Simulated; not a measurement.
Relaxed structures of C$_{2}$H$_{4}$ClF, closed shell (PBE0-D4/def2-TZVP; forces vanish, vibrations not checked; lower isomers may exist, and structures with a doubtful reference or unclear bonds are left out; Å). Basis: def2-TZVPP; cores frozen in the correlated methods.

Problem. Rank them by CCSD(T) energy, lowest first, and give each one's height above the lowest. Links in brackets join atoms within 1.22 times the sum of their covalent radii (1.1 for two metals). (Judge from chemistry; the value comes from the calculation.)
A.
a complex of C₂H₃F (C=CF) + HCl
```
8
angstrom
F -1.9437 -0.4003 -0.0044
C -0.7907 -0.1892 -0.6339
C 0.3287 -0.7905 -0.2745
Cl 1.0223 2.0642 1.7540
H -0.8916 0.5197 -1.4487
H 0.6098 1.0964 1.0049
H 0.3528 -1.4982 0.5445
H 1.2353 -0.5934 -0.8301
```
B.
C₂H₄ClF (FCCCl)
```
8
angstrom
F -1.3347 0.5243 1.0205
C -0.1347 0.6749 0.3652
C 0.2921 -0.6159 -0.2713
Cl -0.7674 -1.0820 -1.6208
H -0.2478 1.4649 -0.3820
H 0.6191 0.9759 1.1020
H 0.2708 -1.4284 0.4546
H 1.3027 -0.5137 -0.6681
```
C.
a complex of C₂H₄ (C=C) + ClF
```
8
angstrom
F -1.5630 -2.3537 -2.4545
C 0.0556 0.5448 0.1142
C 1.0528 -0.3455 0.1423
Cl -0.7070 -1.3618 -1.4103
H 0.0357 1.3496 -0.6110
H -0.7541 0.5106 0.8335
H 1.0873 -1.1334 0.8854
H 1.8771 -0.2943 -0.5591
```

Solution. The calculation gives: B (0.0 kJ/mol), A (60.4 kJ/mol), C (289.2 kJ/mol). Heights count from the lowest.

No T1 diagnostic of these runs exceeds 0.013.

For scale, one of the runs: CCSD(T)/def2-TZVPP, 191 basis functions, launched by `dft run in.yaml --threads 2 --pin off --events-out ev --progress --plain --max-ram 4352MiB`. The run took 74 s on 2 CPU threads of an Arm Neoverse V2 (shared host), with 2.1 GiB of host memory at its peak.
